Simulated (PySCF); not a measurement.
# SiH (SMILES [SiH]): UCCSD(T)/def2-TZVPPD

Aim: the vertical doublet–quartet gap of SiH at UCCSD(T)/def2-TZVPPD, from 2 runs. The job is set up through a Python script.

Program for the calculation: PySCF 2.14.0.

2 further runs of the same task are left out: 2 set aside as unsound or not needed.

### Step 1. Starting point

SiH: 2 atoms, total charge 0, spin state doublet. As SMILES, `[SiH]`. The shape is that of a PBE0-D4/def2-TZVP optimisation.

Bond lengths: Si1–H2 1.532 Å.

### Step 2. A single-point energy at UCCSD(T)/def2-TZVPPD

Input file start.xyz:

```xyz
2

Si     0.000000     0.000000    -0.007580
H      0.000000     0.000000     1.524140
```

Input file calc.py:

```python
from pyscf import gto, cc

molecule = gto.Mole()
molecule.atom = 'start.xyz'
molecule.max_memory = 1860
molecule.spin = 1
molecule.charge = 0
molecule.basis = 'def2-tzvppd'
molecule.verbose = 4
molecule.build()

calc0 = molecule.UHF()
calc0.conv_tol = 1e-10
calc0.kernel()
if not calc0.converged:
    calc0 = calc0.newton().run(calc0.mo_coeff, calc0.mo_occ)

mycc = cc.CCSD(calc0, frozen=5)
mycc.kernel()
e_t = mycc.ccsd_t()
e_final = mycc.e_tot + e_t
print('E = %.10f Eh' % e_final)
```

Started as:

```console
$ OMP_NUM_THREADS=1 python calc.py
```

Log:

```text
PySCF version 2.14.0

[INPUT] num. atoms = 2
[INPUT] num. electrons = 15
[INPUT] charge = 0
[INPUT] spin (= nelec alpha-beta = 2S) = 1
[INPUT] symmetry False subgroup None
[INPUT] Mole.unit = angstrom
[INPUT] Symbol           X                Y                Z      unit          X                Y                Z       unit  Magmom
[INPUT]  1 Si     0.000000000000   0.000000000000  -0.007580000000 AA    0.000000000000   0.000000000000  -0.014324124024 Bohr   0.0
[INPUT]  2 H      0.000000000000   0.000000000000   1.524140000000 AA    0.000000000000   0.000000000000   2.880207175495 Bohr   0.0

nuclear repulsion = 4.83670706975165
number of shells = 23
number of NR pGTOs = 88
number of NR cGTOs = 65
basis = def2-tzvppd
ecp = {}

******** <class 'pyscf.scf.uhf.UHF'> ********
method = UHF
initial guess = minao
damping factor = 0
level_shift factor = 0
DIIS = <class 'pyscf.scf.diis.CDIIS'>
diis_start_cycle = 1
diis_space = 8
diis_damp = 0
SCF conv_tol = 1e-10
SCF conv_tol_grad = None
SCF max_cycles = 50
direct_scf = True
direct_scf_tol = 1e-13
number electrons alpha = 8  beta = 7
Set gradient conv threshold to 1e-05
init E= -289.132875338392

[... the frontier-level lines of each cycle are left out ...]


[... 49 lines left out ...]
converged SCF energy = -289.434320344978  <S^2> = 0.77344371  2S+1 = 2.0233079
[... 1 line left out ...]
******** <class 'pyscf.cc.uccsd.UCCSD'> ********
CC2 = 0
CCSD nocc = (np.int64(3), np.int64(2)), nmo = (60, 60)
frozen orbitals 5
max_cycle = 50
direct = 0
conv_tol = 1e-07
conv_tol_normt = 1e-06
diis_space = 6
diis_start_cycle = 0
diis_start_energy_diff = 1e+09
Init t2, MP2 energy = -0.0810139304294703
Init E_corr(UCCSD) = -0.0810139304295128
cycle = 1  E_corr(UCCSD) = -0.0967169831104431  dE = -0.0157030527  norm(t1,t2) = 0.0627765
cycle = 2  E_corr(UCCSD) = -0.101576562173135  dE = -0.00485957906  norm(t1,t2) = 0.028743
cycle = 3  E_corr(UCCSD) = -0.105281311774711  dE = -0.0037047496  norm(t1,t2) = 0.0154806
cycle = 4  E_corr(UCCSD) = -0.105178783004774  dE = 0.00010252877  norm(t1,t2) = 0.0032469
cycle = 5  E_corr(UCCSD) = -0.105189721489906  dE = -1.09384851e-05  norm(t1,t2) = 0.000867268
cycle = 6  E_corr(UCCSD) = -0.105198192943773  dE = -8.47145387e-06  norm(t1,t2) = 0.000344102
cycle = 7  E_corr(UCCSD) = -0.105194002898834  dE = 4.19004494e-06  norm(t1,t2) = 0.000104782
cycle = 8  E_corr(UCCSD) = -0.105195874661448  dE = -1.87176261e-06  norm(t1,t2) = 2.91157e-05
cycle = 9  E_corr(UCCSD) = -0.105196000701722  dE = -1.26040275e-07  norm(t1,t2) = 1.09921e-05
cycle = 10  E_corr(UCCSD) = -0.105195835924029  dE = 1.64777694e-07  norm(t1,t2) = 4.85382e-06
cycle = 11  E_corr(UCCSD) = -0.105195632861527  dE = 2.03062502e-07  norm(t1,t2) = 2.03367e-06
cycle = 12  E_corr(UCCSD) = -0.105195618264402  dE = 1.45971246e-08  norm(t1,t2) = 6.88644e-07
UCCSD converged
E(UCCSD) = -289.5395159632427  E_corr = -0.1051956182644022
UCCSD(T) correction = -0.0031092721950371
E = -289.5426252354 Eh
```

It took 6.3 s on 1 thread of Arm Neoverse V2, shared host; peak memory 0.74 GiB.

### Step 3. The quartet at the same level

Input file calc.py:

```python
from pyscf import gto, scf, cc

mol = gto.M(
    atom='''
Si     0.000000     0.000000    -0.014324
H      0.000000     0.000000     2.880207
''',
    unit='bohr',
    verbose=3,
    spin=3,
    basis='def2-tzvppd',
    max_memory=1860,
)

mf = scf.UHF(mol)
mf.conv_tol = 1e-10
mf.kernel()
if not mf.converged:
    mf = mf.newton().run(mf.mo_coeff, mf.mo_occ)

mycc = cc.CCSD(mf, frozen=5)
mycc.kernel()
e_t = mycc.ccsd_t()
e_final = mycc.e_tot + e_t
print('E = %.10f Eh' % e_final)
```

Started as:

```console
$ OMP_NUM_THREADS=1 python calc.py
```

Log:

```text
WARN: HOMO -0.0638804397201132 >= LUMO -0.253082721220279

converged SCF energy = -289.397759920132  <S^2> = 3.7532809  2S+1 = 4.0016401
E(UCCSD) = -289.4785076962191  E_corr = -0.08074777608683889
UCCSD(T) correction = -0.00302244809822843
E = -289.4815301443 Eh
```

Wall time 6.3 s (1 thread of Arm Neoverse V2, shared host); peak memory 0.71 GiB.

### Step 4. What came out

At UCCSD(T)/def2-TZVPPD, 5 core orbitals frozen:

| quantity | value |
| --- | --- |
| doublet: total energy | -289.54263 Eh |
| doublet: dipole moment (Hartree–Fock density) | 0.21 D |
| doublet: HOMO energy (Hartree–Fock orbitals) (highest over α and β) | -8.09 eV |
| doublet: LUMO energy (Hartree–Fock orbitals) (lowest over α and β) | -0.01 eV |
| doublet: correlation energy (5 core orbitals frozen) | -108.3 mEh |
| doublet: (T) correction | -3.11 mEh |
| doublet: ⟨S²⟩ of the reference determinant | 0.773 |
| doublet: T1 diagnostic | 0.020 |
| quartet: total energy | -289.48153 Eh |
| quartet: dipole moment (Hartree–Fock density) | 0.16 D |
| quartet: HOMO energy (Hartree–Fock orbitals) (highest over α and β) | -8.73 eV |
| quartet: LUMO energy (Hartree–Fock orbitals) (lowest over α and β) | -0.57 eV |
| quartet: correlation energy (5 core orbitals frozen) | -83.8 mEh |
| quartet: (T) correction | -3.02 mEh |
| quartet: ⟨S²⟩ of the reference determinant | 3.753 |
| quartet: T1 diagnostic | 0.034 |
| vertical energy of the quartet above the doublet | 1.662 eV |

What this shows: At this shape the quartet lies 1.66 eV (160 kJ/mol) above the doublet. The triples (doublet) make up 2.9 % of the correlation energy. The triples (quartet) make up 3.6 % of the correlation energy.
